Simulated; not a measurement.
# 2H-SiC: surface energy of the (11-20) face (lowest termination tried) by level of theory

No measured value is used here.

```csv
level (code),value (J/m²)
PBE,2.58
PBEsol,___
r²SCAN,2.85
```

Complete the blanks.


- PBEsol, value (J/m²): 2.81

Computed faces are unreconstructed. Each level is taken at its own relaxed cell. The program's density-functional and Hartree–Fock values are scalar-relativistic unless marked +SOC, with PAW data made under PBE.
